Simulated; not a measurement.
Consider the hydrogenolysis of a C–O bond: `C#COCF` + H₂ → fluoromethane + `C#CO`.

Calculated with an electronic-structure code (gas phase, PBE0-D4/def2-TZVP geometries, no zero-point term in ΔE). CCSD(T)/CBS adds triple-zeta CCSD(T) − MP2 to the extrapolated MP2 energy (def2 sets, frozen cores). This one scheme is used for every species. DFT in def2-TZVPP. One conformer a species, not always the lowest.

```
             level  ΔE (kJ/mol)  difference from CCSD(T)/CBS
       LDA (SPW92)        -64.8                         11.6
            PBE-D4        -70.5                          5.9
         revPBE-D4        -66.8                          9.6
        r2SCAN0-D4        -73.7                          2.7
      CAM-B3LYP-D4        -74.0                          2.4
           ωB97M-V        -73.9                          2.5
              BLYP        -77.1                         -0.7
            r2SCAN        -70.1                          6.3
              PBE0        -78.8                         -2.4
           LC-ωPBE        -80.6                         -4.2
RPA@PBE/def2-TZVPP        -70.3                          6.1
     CCSD/def2-SVP        -73.9                          2.5
     HF/def2-TZVPP        -84.9                         -8.5
    MP2/def2-QZVPP        -74.3                          2.1
SCS-MP2/def2-QZVPP        -76.1                          0.3
    CCSD/CBS(def2)        -80.9                         -4.5
       CCSD(T)/CBS        -76.4                            0
```

(1) What do rigid-rotor, harmonic-oscillator terms from PBE0-D4/def2-TZVP frequencies (298.15 K, 1 bar) make of the CCSD(T)/CBS value? (Estimate.)

Largest T1 diagnostic among the species: 0.013.

Results:

(1) Computed: ΔZPE = +19.4 kJ/mol, ΔH = -59.9 kJ/mol, ΔS = 30 J/(mol·K), ΔG = -68.8 kJ/mol.

The D4 term adds +6.0 kJ/mol with B3LYP and +3.3 kJ/mol with PBE0; it sums over pairs of atoms, weighted by their polarisabilities, and B3LYP, whose exchange is more repulsive, gets the larger term. Leaving LDA and LC-ωPBE aside and taking each functional with its dispersion term where it has one, the values, not all of them listed here, spread over 10.6 kJ/mol, from BHLYP-D4 to revPBE-D4. LDA lies +9.6 kJ/mol from PBE without D4.

B3LYP here is the variant with VWN-RPA as its local correlation; programs differ in this.

CCSD(T)/CBS has its own doubt, a few kJ/mol and more with outer-core shells, so smaller differences from it don't rank the levels.

Wall-clock times of runs on species here (2 to 8 atoms): CCSD(T)/def2-SVP single point (4 runs), 0.1 to 4.3 s each on 2 to 4 threads; BHLYP-D4/def2-TZVPP single point (4 runs), 0.1 to 2.8 s each on 2 to 4 threads; B3LYP-D4/def2-TZVPP single point (4 runs), 0.1 to 3.7 s each on 2 to 4 threads; B97M-V/def2-TZVPP single point (4 runs), 0.15 to 9.5 s each on 2 to 4 threads; PBE0-D4/def2-TZVP relaxation (4 runs), 0.15 to 28 s each on 2 to 4 threads; MP2/def2-QZVPP single point, 21 s on 2 threads. The processor was Arm Neoverse V2 (where recorded). Some hosts were shared with other jobs. The program was a development build.
